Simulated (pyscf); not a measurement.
Thermochemistry of product channels of F–Ga(F)–F + gallane (GaH₃) on the singlet surface, in kJ/mol, from CCSD(T)/def2-TZVPP + ΔMP2(QZVPP) energies (ideal gas, 1 atm, RRHO with modes under 100 cm⁻¹ raised to 100, one conformer, R ln 2 for chiral ones without a mode under 150 cm⁻¹). PySCF, gas phase, ωB97X-D3(BJ)/def2-SVP geometries. Correlated levels are frozen-core, on RHF or UHF. ΔMP2 is the change of the MP2 total energy from the triple- to the quadruple-zeta basis.

```tsv
products	ΔE	ΔH(298 K)	ΔG(600 K)	ΔG(1200 K)
hydrogen fluoride (HF) + F–Ga(F)–GaH₂	-8.1	+1.0	-9.2	-23.5
F–GaH₂ + F–GaH–F	-46.9	-45.5	-57.0	-68.1
```

These are energies of the channels, which say nothing of barriers. The CCSD(T) − MP2 part came from the unnamed code, without density fitting, on the same reference. The frozen core leaves the outer d or s,p core shells of the metals and heavy elements correlated in the MP2 and CC values, and def2-TZVPP describes them poorly, which can shift differences by a few kcal/mol. Elements up to Kr have no core potential and no relativistic terms here.
